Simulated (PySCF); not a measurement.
**C3H5Cl (2-chloropropene) at 6 levels**

We compute a comparison of 6 runs (HF/STO-3G, B2PLYP/def2-SVP, TPSS/def2-SVP, r2SCAN/def2-SVP, revPBE/def2-SVP, wB97X/def2-SVP) of C3H5Cl (2-chloropropene). Input form: a Python script.

Program for the calculation: PySCF 2.14.0.

1 further run of the same task is left out (set aside as unsound or not needed).

### Step 1. The system as given

C3H5Cl has 9 atoms, charge 0, and is taken as a singlet. As SMILES, `C=C(C)Cl`. The coordinates come from a PBE0-D4/def2-TZVP relaxation.

Bond lengths: C1–C2 1.323 Å, C2–C3 1.486 Å, C2–Cl4 1.739 Å, C1–H5 1.081 Å, C1–H6 1.083 Å, C3–H7 1.093 Å, C3–H8 1.093 Å, C3–H9 1.091 Å. Some angles: C1–C2–C3 126.4°, C1–C2–Cl4 119.8°, C3–C2–Cl4 113.8°, C2–C1–H5 122.1°, C2–C1–H6 119.5°, C2–C3–H7 110.6°, C2–C3–H8 110.6°, C2–C3–H9 110.3°, H5–C1–H6 118.4°, H7–C3–H8 107.3°.

### Step 2. The energy at HF/STO-3G (run 1)

The input, run.py:

```python
# C=C(C)Cl
from pyscf import gto, scf

mol = gto.Mole()
mol.atom = '''
C     -0.437113     2.460915    -0.896033
C     -0.360050    -0.037058    -0.807537
C      0.610646    -1.600655     1.314210
Cl    -1.468695    -1.798660    -3.351467
H     -1.174654     3.466910    -2.514640
H      0.255963     3.549170     0.693605
H     -0.868820    -2.849235     2.033553
H      2.169538    -2.798080     0.680660
H      1.273203    -0.393328     2.847666
'''
mol.max_memory = 1860
mol.basis = 'sto-3g'
mol.spin = 0
mol.verbose = 4
mol.unit = 'bohr'
mol.charge = 0
mol.build()

mf = scf.RHF(mol)
mf.conv_tol = 1e-10
mf.kernel()
if not mf.converged:
    mf = mf.newton().run(mf.mo_coeff, mf.mo_occ)

e_final = mf.e_tot
print(f'total energy: {e_final:.8f} hartree')
```

Launch:

```bash
$ OMP_NUM_THREADS=1 python run.py
```

Standard output:

```text
PySCF version 2.14.0

[INPUT] num. atoms = 9
[INPUT] num. electrons = 40
[INPUT] charge = 0
[INPUT] spin (= nelec alpha-beta = 2S) = 0
[INPUT] symmetry False subgroup None
[INPUT] Mole.unit = bohr
[INPUT] Symbol           X                Y                Z      unit          X                Y                Z       unit  Magmom
[INPUT]  1 C     -0.231310238197   1.302260136011  -0.474160243832 AA   -0.437113000000   2.460915000000  -0.896033000000 Bohr   0.0
[INPUT]  2 C     -0.190530254792  -0.019610249082  -0.427330177375 AA   -0.360050000000  -0.037058000000  -0.807537000000 Bohr   0.0
[INPUT]  3 C      0.323139947139  -0.847030148545   0.695449982363 AA    0.610646000000  -1.600655000000   1.314210000000 Bohr   0.0
[INPUT]  4 Cl    -0.777199923792  -0.951809882193  -1.773519959550 AA   -1.468695000000  -1.798660000000  -3.351467000000 Bohr   0.0
[INPUT]  5 H     -0.621600127516   1.834609764311  -1.330690181668 AA   -1.174654000000   3.466910000000  -2.514640000000 Bohr   0.0
[INPUT]  6 H      0.135449786439   1.878139881681   0.367039959380 AA    0.255963000000   3.549170000000   0.693605000000 Bohr   0.0
[INPUT]  7 H     -0.459759744392  -1.507750230556   1.076109904798 AA   -0.868820000000  -2.849235000000   2.033553000000 Bohr   0.0
[INPUT]  8 H      1.148070067825  -1.480680170331   0.360189760385 AA    2.169538000000  -2.798080000000   0.680660000000 Bohr   0.0
[INPUT]  9 H      0.673750012475  -0.208140214017   1.506919951512 AA    1.273203000000  -0.393328000000   2.847666000000 Bohr   0.0

nuclear repulsion = 149.772386733981
number of shells = 19
number of NR pGTOs = 87
number of NR cGTOs = 29
basis = sto-3g
ecp = {}

******** <class 'pyscf.scf.hf.RHF'> ********
method = RHF
initial guess = minao
damping factor = 0
level_shift factor = 0
DIIS = <class 'pyscf.scf.diis.CDIIS'>
diis_start_cycle = 1
diis_space = 8
diis_damp = 0
SCF conv_tol = 1e-10
SCF conv_tol_grad = None
SCF max_cycles = 50
direct_scf = True
direct_scf_tol = 1e-13
Set gradient conv threshold to 1e-05
Initial guess from minao.
init E= -570.003322384891
  HOMO = -0.199906387923857  LUMO = 0.177022444467102  gap/eV = 10.25676
cycle= 1 E= -569.618612078685  delta_E= 0.385  |g|= 0.307  |ddm|= 3.64
  HOMO = -0.317744299734899  LUMO = 0.246531643670992  gap/eV = 15.35473
cycle= 2 E= -569.658440540243  delta_E= -0.0398  |g|= 0.126  |ddm|= 0.648
  HOMO = -0.311798853573427  LUMO = 0.284165073112881  gap/eV = 16.21700
cycle= 3 E= -569.663164683865  delta_E= -0.00472  |g|= 0.0349  |ddm|= 0.183
  HOMO = -0.312315391166158  LUMO = 0.290680981477963  gap/eV = 16.40837
cycle= 4 E= -569.663731704266  delta_E= -0.000567  |g|= 0.0063  |ddm|= 0.0734
  HOMO = -0.314844675952263  LUMO = 0.287478246086049  gap/eV = 16.39004
cycle= 5 E= -569.663748854183  delta_E= -1.71e-05  |g|= 0.00162  |ddm|= 0.0112
  HOMO = -0.314616674853771  LUMO = 0.287908977955333  gap/eV = 16.39556
cycle= 6 E= -569.663750704281  delta_E= -1.85e-06  |g|= 0.000337  |ddm|= 0.00467
  HOMO = -0.314666326838289  LUMO = 0.287883966787951  gap/eV = 16.39623
cycle= 7 E= -569.663750774732  delta_E= -7.05e-08  |g|= 8.11e-05  |ddm|= 0.000933
  HOMO = -0.314662293016753  LUMO = 0.287878131380658  gap/eV = 16.39596
cycle= 8 E= -569.663750778657  delta_E= -3.92e-09  |g|= 1.26e-05  |ddm|= 0.000202
  HOMO = -0.314661697536061  LUMO = 0.287876790816805  gap/eV = 16.39591
cycle= 9 E= -569.663750778777  delta_E= -1.2e-10  |g|= 2.18e-06  |ddm|= 3.63e-05
  HOMO = -0.314661330590302  LUMO = 0.287876827199092  gap/eV = 16.39590
cycle= 10 E= -569.66375077878  delta_E= -2.73e-12  |g|= 3.35e-07  |ddm|= 5.41e-06
  HOMO = -0.314661334763263  LUMO = 0.287876825672786  gap/eV = 16.39590
Extra cycle  E= -569.663750778781  delta_E= -1.25e-12  |g|= 1.01e-07  |ddm|= 5.88e-07
converged SCF energy = -569.663750778781
total energy: -569.66375078 hartree
```

It took 0.76 s on 1 thread of Arm Neoverse V1, shared host; peak memory 0.099 GiB.

### Step 3. The energy at B2PLYP/def2-SVP (run 2)

The input, run.py:

```python
from pyscf import gto, dft, mp

mol = gto.M(
    atom='''
C     -0.437113     2.460915    -0.896033
C     -0.360050    -0.037058    -0.807537
C      0.610646    -1.600655     1.314210
Cl    -1.468695    -1.798660    -3.351467
H     -1.174654     3.466910    -2.514640
H      0.255963     3.549170     0.693605
H     -0.868820    -2.849235     2.033553
H      2.169538    -2.798080     0.680660
H      1.273203    -0.393328     2.847666
''',
    verbose=3,
    basis='def2-svp',
    unit='bohr',
    spin=0,
    charge=0,
    max_memory=1860,
)

mf = dft.RKS(mol)
mf.xc = '0.53*HF + 0.47*B88, 0.73*LYP'
mf.conv_tol = 1e-10
mf.grids.level = 5
mf.kernel()
if not mf.converged:
    mf = mf.newton().run(mf.mo_coeff, mf.mo_occ)

pt = mp.MP2(mf, frozen=8).run()
e_tot = mf.e_tot + 0.27 * pt.e_corr
print('PT2 part  %.8f' % (0.27 * pt.e_corr))
print('Final energy', e_tot)
```

Launch:

```bash
$ OMP_NUM_THREADS=1 python run.py
```

Standard output:

```text
converged SCF energy = -576.807308888614
E(RMP2) = -577.476561506261  E_corr = -0.669252617647139
E(SCS-RMP2) = -577.469245181129  E_corr = -0.661936292514558
PT2 part  -0.18069821
Final energy -576.988007095379
```

Wall time 20 s (1 thread of Arm Neoverse V1, shared host); peak memory 0.43 GiB.

Runs 3 to 5 aren't shown in full; the table further down has their settings and results.

### Step 4. The energy at wB97X/def2-SVP (run 6)

The input, calc.py:

```python
from pyscf import gto, dft

mol = gto.M(
    atom='''
C       -0.231310       1.302260      -0.474160
C       -0.190530      -0.019610      -0.427330
C        0.323140      -0.847030       0.695450
Cl      -0.777200      -0.951810      -1.773520
H       -0.621600       1.834610      -1.330690
H        0.135450       1.878140       0.367040
H       -0.459760      -1.507750       1.076110
H        1.148070      -1.480680       0.360190
H        0.673750      -0.208140       1.506920
''',
    basis='def2-svp',
    spin=0,
    verbose=4,
    max_memory=1860,
)

mf = dft.RKS(mol)
mf.xc = 'wb97x'
mf.conv_tol = 1e-10
mf.grids.level = 5
mf.kernel()
if not mf.converged:
    mf = mf.newton().run(mf.mo_coeff, mf.mo_occ)

e_final = mf.e_tot
print(f'total energy: {e_final:.8f} hartree')
```

Launch:

```bash
$ OMP_NUM_THREADS=1 python calc.py
```

Standard output:

```text
PySCF version 2.14.0

[... 78 lines left out ...]
converged SCF energy = -577.243883658413
total energy: -577.24388366 hartree
```

It took 26 s on 1 thread of Arm Neoverse V1, shared host; peak memory 0.43 GiB.

### Step 5. Overview of the runs

| run | level | frozen core orbitals | integration grid | energy (Eh) | dipole moment (D) | HOMO energy (eV) | LUMO energy (eV) | wall time |
| --- | --- | --- | --- | --- | --- | --- | --- | --- |
| 1 | HF/STO-3G | – | – | -569.663751 | 2.18 | -8.56 | 7.83 | 0.76 s |
| 2 | B2PLYP/def2-SVP | 8 | 5 | -576.988007 | 1.55 | -8.12 | 1.80 | 20 s |
| 3 | TPSS/def2-SVP | – | 5 | -577.322115 | 1.49 | -6.05 | -0.59 | 40 s |
| 4 | r2SCAN/def2-SVP | – | 5 | -577.170994 | 1.55 | -6.26 | -0.59 | 36 s |
| 5 | revPBE/def2-SVP | – | 5 | -577.157279 | 1.40 | -5.93 | -0.67 | 19 s |
| 6 | wB97X/def2-SVP | – | 5 | -577.243884 | 1.56 | -9.54 | 2.52 | 26 s |

### Step 6. Results

| quantity | value |
| --- | --- |
| run 6: total energy | -577.24388 Eh |
| run 6: dipole moment | 1.56 D |
| run 6: HOMO energy | -9.54 eV |
| run 6: LUMO energy | 2.52 eV |
| run 6: HOMO–LUMO gap | 12.06 eV |

**Reading.** The dipole moment (its size) runs from 1.40 D (revPBE/def2-SVP) to 2.18 D (HF/STO-3G). The two ends differ in method and basis. The HOMO–LUMO gap runs from 5.26 eV (revPBE/def2-SVP) to 16.40 eV (HF/STO-3G). Totals of different functionals can't be ranked against each other. In run 1 the basis is minimal, so the values are rough. All runs together took 2.4 min, the longest 40 s.
